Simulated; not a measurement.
Job for the program: R-RI-MP2/aug-cc-pV(T+d)Z on CH6Si (SMILES C[SiH3]) with ghost functions, monomers drawn apart or pushed together. Files ending in .json are basis or fitting sets from the Basis Set Exchange.

Input:
```yaml
crystal:
  periodic: [false, false, false]
  atoms:
    - {symbol: C, position_ang: [0.89110411, -1.25719265, 4.58553517]}
    - {symbol: Si, position_ang: [-0.10926751, 0.30401547, 4.86837728]}
    - {symbol: H, position_ang: [1.85190542, -1.20127519, 5.10043720]}
    - {symbol: H, position_ang: [1.08490531, -1.40731365, 3.52227104]}
    - {symbol: H, position_ang: [0.35816164, -2.13324383, 4.95955198]}
    - {symbol: H, position_ang: [-0.37187082, 0.49975543, 6.31533052]}
    - {symbol: H, position_ang: [-1.41409005, 0.22363037, 4.16696790]}
    - {symbol: H, position_ang: [0.61801660, 1.49274766, 4.36113401]}
basis:
  gaussian:
    orbitals: aug-cc-pV_T+d_Z.json
    fitting: {mean_field: def2-universal-JKFIT, correlation: aug-cc-pVTZ-RIFIT.json}
    ghost_atoms:
      - {symbol: H, position_ang: [-0.61203198, 0.30408096, 0.13778172]}
      - {symbol: H, position_ang: [0.03070897, 0.26850090, -0.23557631]}
magnetization: {spin_polarized: false}
correlation: {method: mp2, electrons: outside_noble_gas}
scf: {lower_state_search: off}
```

Program output:

```
WARN dft: RAYON_NUM_THREADS=1 ignored (pool sized by the plan → 1); use --threads N
Functional definition: HF
these checks for a lower state are left out or cut short: stability, starts, cluster_reference, orbital_swaps, neighbouring_geometries, increment
integrals: 0.26 GiB planned
347 factors; integrals over basis functions are off by at most 1.1e0 eV
mean field: 0.44 GiB planned
mean field evaluation 1: about -8986.5293 eV, gradient 2.7e1 eV
mean field evaluation 2: about -8988.2865 eV, gradient 1.1e1 eV
mean field evaluation 4: about -8988.6361 eV, gradient 2.6e-1 eV
mean field evaluation 8: about -8988.6367 eV, gradient 1.5e-6 eV
mean field -8988.63670853 eV, -330.3263063218 hartree, gradient 1.5e-6 eV, S^2 0.000000; 0 other end points of the search recorded, 0 dependent functions left out
6 core orbitals not correlated
621 factors; their error is unknown
reference -8988.63670853 eV, -330.3263063218 hartree; 7, 7 occupied and 272, 272 virtual orbitals, 621 factors
second order -8.79919461 eV of doubles, -0.00000000 eV of singles
Total energy: -8997.43590314 eV, -330.6496707594 hartree
Checks for a lower state left out: stability, starts, cluster_reference, orbital_swaps, neighbouring_geometries, increment
```

The run converged.

Cost: around 7 core-seconds (rough).
